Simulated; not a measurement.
in.yaml

```yaml
crystal:
  periodic: [false, false, false]
  atoms:
    - {symbol: N, position_ang: [0.000000, 0.000000, 0.000000]}
    - {symbol: H, position_ang: [0.000000, 0.000000, 2.274000]}
basis:
  gaussian: {orbitals: "6-31++G**", fitting: {mean_field: def2-universal-jkfit}}
total_charge: -1
magnetization: {spin_polarized: false, initial_magnetization: 1}
correlation: {method: ccsd, electrons: all}
output: {forces: true}
```

```sh
$ dft run in.yaml --threads 1 --pin off --events-out ev --progress --plain --max-ram 2393MiB
```

The program prints:

```
95 factors; integrals over basis functions are off by at most 4.5e-1 eV
mean field evaluation 1: about -1483.5148 eV, gradient 3.9e1 eV
mean field evaluation 2: about -1472.6778 eV, gradient 6.5e1 eV
mean field evaluation 4: about -1490.3367 eV, gradient 2.3e0 eV
mean field evaluation 8: about -1490.3795 eV, gradient 1.1e-6 eV
mean field evaluation 16: about -1490.3775 eV, gradient 3.7e-1 eV
mean field evaluation 32: about -1489.0753 eV, gradient 1.2e-6 eV
mean field evaluation 64: about -1489.9570 eV, gradient 7.9e0 eV
mean field evaluation 96: about -1489.2527 eV, gradient 3.4e-1 eV
mean field evaluation 128: about -1488.5259 eV, gradient 4.1e-3 eV
mean field evaluation 160: about -1489.1205 eV, gradient 8.3e-1 eV
...
cycle  10  -5.06268837 eV  change    3.7e-4 eV  update   2.6e-4
cycle  11  -5.06254598 eV  change    1.4e-4 eV  update   1.3e-4
cycle  12  -5.06236997 eV  change    1.8e-4 eV  update   3.7e-5
cycle  13  -5.06233708 eV  change    3.3e-5 eV  update   1.4e-5
cycle  14  -5.06233297 eV  change    4.1e-6 eV  update   7.9e-6
cycle  15  -5.06233119 eV  change    1.8e-6 eV  update   4.0e-6
cycle  16  -5.06233163 eV  change   -4.3e-7 eV  update   2.1e-6
cycle  17  -5.06233054 eV  change    1.1e-6 eV  update   1.1e-6
cycle  18  -5.06233010 eV  change    4.4e-7 eV  update   6.0e-7
cycle  19  -5.06233049 eV  change   -3.9e-7 eV  update   2.6e-7
WARN: the results are in doubt because among natural orbitals full CI differs from the method by -0.246 eV
the calculation of the forces begins
Total energy: -1495.44179933 eV, -54.9564724786 hartree
Atom 0 at     0.000000     0.000000     0.000000 Å, force    -0.000000    -0.000000     1.374928 eV/Å
Atom 1 at     0.000000     0.000000     2.274000 Å, force     0.000000     0.000000    -1.374928 eV/Å
Dipole moment:     0.000000    -0.000000    -0.149902 e Å
In doubt: among natural orbitals full CI differs from the method by -0.246 eV
```

Forces (eV/Å):
```
N    0.000  0.000  1.375
H    0.000  0.000 -1.375
```

Ran on 1 thread of Arm Neoverse V1, shared host: 1.4 s wall, 0.13 GiB peak host memory.
